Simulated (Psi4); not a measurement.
# DSD-PBEP86/cc-pVDZ (density fitting for correlation) run of C3H6F2 (1,3-difluoropropane)

Aim: the vertical singlet–triplet gap of C3H6F2 (1,3-difluoropropane) at DSD-PBEP86/cc-pVDZ (density fitting for correlation), from 2 runs. The job is set up through a Python script.

Program for the calculation: Psi4 1.11.

### 1 Starting point

C3H6F2 has 11 atoms, charge 0, and is taken as a singlet. As SMILES, `FCCCF`. Geometry: relaxed at PBE0-D4/def2-TZVP. This is one conformer, not always the lowest.

Bond lengths: F1–C2 1.383 Å, C2–C3 1.509 Å, C3–C4 1.507 Å, C4–F5 1.386 Å, C2–H6 1.096 Å, C2–H7 1.093 Å, C3–H8 1.093 Å, C3–H9 1.095 Å, C4–H10 1.095 Å, C4–H11 1.093 Å. Some angles: F1–C2–C3 109.8°, C2–C3–C4 112.4°, C3–C4–F5 110.3°, F1–C2–H6 107.7°, F1–C2–H7 107.9°, C3–C2–H6 111.1°, C3–C2–H7 111.3°, C2–C3–H8 109.6°, C2–C3–H9 109.3°, C4–C3–H8 109.6°.

### 2 The energy at DSD-PBEP86/cc-pVDZ (density fitting for correlation)

Contents of c3h6f2.xyz:

```xyz
11
C3H6F2
F     -1.964400     1.432700    -0.107100
C     -0.715300     1.000700     0.300600
C     -0.375000    -0.298800    -0.387800
C      0.967500    -0.838200     0.034700
F      1.975600     0.040200    -0.331200
H     -0.744500     0.875300     1.388600
H      0.008000     1.781800     0.054100
H     -0.388200    -0.154300    -1.471600
H     -1.138100    -1.046200    -0.147100
H      1.026200    -0.968100     1.120800
H      1.173400    -1.798000    -0.445900
```

Contents of calc.py:

```python
import psi4

psi4.set_memory(1600000000)
psi4.set_num_threads(1)
psi4.core.set_output_file('output.dat', False)

with open('c3h6f2.xyz') as f:
    atoms = ''.join(f.readlines()[2:])
geom = psi4.geometry('0 1\n' + atoms + 'symmetry c1')

psi4.set_options({
    'basis': 'cc-pVDZ',
    'puream': True,
    'e_convergence': 1e-09,
    'd_convergence': 1e-08,
    'scf_type': 'pk',
    'dft_radial_points': 99,
    'dft_spherical_points': 590,
    'num_frozen_docc': 5,
})

e = psi4.energy('DSD-PBEP86', molecule=geom)
print(f'DSD-PBEP86 energy: {e:.10f} Eh')
for k, v in sorted(psi4.core.scalar_variables().items()):
    print(f'{k:45s} {v:18.10f}')
```

The run is started by

```bash
$ python calc.py
```

output.dat:

```text
[...]
  Running in c1 symmetry.
[...]
  Nuclear repulsion =  184.503528916065250
[...]
  Multiplicity = 1
[...]
  Nalpha       = 21
  Nbeta        = 21
[...]
    Number of basis functions: 100
[...]
   @RKS iter   1:  -316.53279989731811   -5.73402e-01   3.97770e-03 ADIIS/DIIS
[...]
   @RKS iter  11:  -316.61518311932372   -5.51381e-12   5.66923e-09 DIIS
[...]
    Orbital Energies [Eh]
    ---------------------
    Doubly Occupied:
       1A    -25.721658     2A    -25.714317     3A    -10.949737
       4A    -10.940986     5A    -10.875793     6A     -1.459226
       7A     -1.452203     8A     -0.992508     9A     -0.862082
      10A     -0.767063    11A     -0.651570    12A     -0.645985
      13A     -0.626188    14A     -0.616613    15A     -0.586453
      16A     -0.567049    17A     -0.519840    18A     -0.485713
      19A     -0.458901    20A     -0.444588    21A     -0.436692
[...]
  @RKS Final Energy:  -316.61518311932372
   => Energetics <=
    Nuclear Repulsion Energy =            184.5035289160652496
    One-Electron Energy =                -802.6490542045770553
    Two-Electron Energy =                 312.7817296693249887
    DFT Exchange-Correlation Energy =     -11.2513875001368611
    Empirical Dispersion Energy =           0.0000000000000000
    VV10 Nonlocal Energy =                  0.0000000000000000
    Total Energy =                       -316.6151831193237172
[...]
 Multipole Moments:
 ------------------------------------------------------------------------------------
     Multipole            Electronic (a.u.)      Nuclear  (a.u.)        Total (a.u.)
 ------------------------------------------------------------------------------------
 L = 1.  Multiply by 2.5417464519 to convert [e a0] to [Debye]
 Dipole X            :          0.1104569           -0.0079578            0.1024990
 Dipole Y            :          3.0519312           -3.7858827           -0.7339515
 Dipole Z            :         -0.9330970            1.2759935            0.3428965
 Magnitude           :                                                    0.8165592
[...]
```

Standard output:

```text
DSD-PBEP86 energy: -317.0303818897 Eh
CURRENT ENERGY                                   -317.0303818897
CURRENT REFERENCE ENERGY                         -316.6151831193
DD SOLVATION ENERGY                                 0.0000000000
DFT FUNCTIONAL TOTAL ENERGY                      -316.6151831193
DFT TOTAL ENERGY                                 -317.0303818897
DFT VV10 ENERGY                                     0.0000000000
DFT XC ENERGY                                     -11.2513875001
DOUBLE-HYBRID CORRECTION ENERGY                    -0.4151987703
DSD-PBEP86 DOUBLE-HYBRID CORRECTION ENERGY         -0.4151987703
DSD-PBEP86 TOTAL ENERGY                          -317.0303818897
GRID ELECTRONS ALPHA                               21.0000002172
GRID ELECTRONS BETA                                21.0000002172
GRID ELECTRONS TOTAL                               42.0000004344
NUCLEAR REPULSION ENERGY                          184.5035289161
ONE-ELECTRON ENERGY                              -802.6490542046
PCM POLARIZATION ENERGY                             0.0000000000
PE ENERGY                                           0.0000000000
SCF ITERATION ENERGY                             -316.6151831193
SCF ITERATIONS                                     11.0000000000
SCF TOTAL ENERGY                                 -316.6151831193
TWO-ELECTRON ENERGY                               312.7817296693
XC GRID RADIAL POINTS                              99.0000000000
XC GRID SPHERICAL POINTS                          590.0000000000
XC GRID TOTAL POINTS                           603527.0000000000
```

Run time: 30 s. Hardware: 1 thread of Intel Xeon Platinum 8488C (Sapphire Rapids), shared host; peak memory 0.83 GiB.

### 3 The triplet at the same level

c3h6f2.xyz is that of step 2.

Contents of c3h6f2.py:

```python
import psi4

psi4.set_memory(1600000000)
psi4.set_num_threads(1)
psi4.set_output_file('psi4.out', False)

with open('c3h6f2.xyz') as f:
    atoms = ''.join(f.readlines()[2:])
molecule = psi4.geometry('0 3\n' + atoms + 'symmetry c1')

options = {'basis': 'cc-pVDZ', 'reference': 'uks', 'puream': True, 'e_convergence': 1e-09, 'd_convergence': 1e-08, 'scf_type': 'pk', 'dft_radial_points': 99, 'dft_spherical_points': 590, 'num_frozen_docc': 5, 'maxiter': 200}
psi4.set_options(options)

energy_value = psi4.energy('DSD-PBEP86', molecule=molecule)
print(f'DSD-PBEP86 energy: {energy_value:.10f} Eh')
for k, v in sorted(psi4.core.scalar_variables().items()):
    print(f'{k:45s} {v:18.10f}')
```

The run is started by

```bash
$ python c3h6f2.py
```

psi4.out:

```text
[...]
  Running in c1 symmetry.
[...]
  Nuclear repulsion =  184.503528916065250
[...]
  Multiplicity = 3
[...]
  Nalpha       = 22
  Nbeta        = 20
[...]
    Number of basis functions: 100
[...]
   @UKS iter   1:  -316.09230414705593   -1.32907e-01   4.03219e-03 DIIS/ADIIS
[...]
   @UKS iter  43:  -316.22379312362875   -5.80371e-11   8.72513e-09 DIIS
[...]
   @S^2 Observed:                2.015716258E+00
[...]
    Orbital Energies [Eh]
    ---------------------
    Alpha Occupied:
       1A    -25.858305     2A    -25.716174     3A    -10.983385
       4A    -10.943360     5A    -10.926931     6A     -1.596003
       7A     -1.453772     8A     -1.043949     9A     -0.912470
      10A     -0.812012    11A     -0.749083    12A     -0.726052
      13A     -0.707333    14A     -0.639596    15A     -0.625875
      16A     -0.599640    17A     -0.575544    18A     -0.546600
      19A     -0.496174    20A     -0.473001    21A     -0.454332
      22A     -0.045270
    Alpha Virtual:
      23A      0.126973    24A      0.143348    25A      0.161277
[...]
  @UKS Final Energy:  -316.22379312362875
   => Energetics <=
    Nuclear Repulsion Energy =            184.5035289160652496
    One-Electron Energy =                -800.8784807421016012
    Two-Electron Energy =                 311.3640792872150200
    DFT Exchange-Correlation Energy =     -11.2129205848074722
    Empirical Dispersion Energy =           0.0000000000000000
    VV10 Nonlocal Energy =                  0.0000000000000000
    Total Energy =                       -316.2237931236287523
[...]
 Multipole Moments:
 ------------------------------------------------------------------------------------
     Multipole            Electronic (a.u.)      Nuclear  (a.u.)        Total (a.u.)
 ------------------------------------------------------------------------------------
 L = 1.  Multiply by 2.5417464519 to convert [e a0] to [Debye]
 Dipole X            :         -0.6914706           -0.0079578           -0.6994285
 Dipole Y            :          3.9202708           -3.7858827            0.1343881
 Dipole Z            :         -1.6776763            1.2759935           -0.4016828
 Magnitude           :                                                    0.8176854
[...]
```

The script printed:

```text
DSD-PBEP86 energy: -316.6556499291 Eh
CURRENT ENERGY                                   -316.6556499291
CURRENT REFERENCE ENERGY                         -316.2237931236
DD SOLVATION ENERGY                                 0.0000000000
DFT FUNCTIONAL TOTAL ENERGY                      -316.2237931236
DFT TOTAL ENERGY                                 -316.6556499291
DFT VV10 ENERGY                                     0.0000000000
DFT XC ENERGY                                     -11.2129205848
DOUBLE-HYBRID CORRECTION ENERGY                    -0.4318568055
DSD-PBEP86 DOUBLE-HYBRID CORRECTION ENERGY         -0.4318568055
DSD-PBEP86 TOTAL ENERGY                          -316.6556499291
GRID ELECTRONS ALPHA                               22.0000000773
GRID ELECTRONS BETA                                20.0000001854
GRID ELECTRONS TOTAL                               42.0000002627
NUCLEAR REPULSION ENERGY                          184.5035289161
ONE-ELECTRON ENERGY                              -800.8784807421
PCM POLARIZATION ENERGY                             0.0000000000
PE ENERGY                                           0.0000000000
SCF ITERATION ENERGY                             -316.2237931236
SCF ITERATIONS                                     43.0000000000
SCF TOTAL ENERGY                                 -316.2237931236
TWO-ELECTRON ENERGY                               311.3640792872
XC GRID RADIAL POINTS                              99.0000000000
XC GRID SPHERICAL POINTS                          590.0000000000
XC GRID TOTAL POINTS                           603527.0000000000
```

Run time: 2.2 min. Hardware: 1 thread of Intel Xeon Platinum 8488C (Sapphire Rapids), shared host; peak memory 0.84 GiB.

### 4 What came out

Level: DSD-PBEP86/cc-pVDZ (density fitting for correlation), 5 core orbitals frozen.

| quantity | value |
| --- | --- |
| singlet: total energy | -317.03038 Eh |
| singlet: HOMO energy (SCF part's orbitals) | -11.88 eV |
| singlet: LUMO energy (SCF part's orbitals) | 3.61 eV |
| singlet: HOMO–LUMO gap (SCF part's orbitals) | 15.49 eV |
| triplet: total energy | -316.65565 Eh |
| triplet: HOMO energy (SCF part's orbitals) (highest over α and β) | -1.23 eV |
| triplet: ⟨S²⟩ | 2.016 |
| vertical energy of the triplet above the singlet | 10.197 eV |

At this shape the triplet lies 10.20 eV (984 kJ/mol) above the singlet.
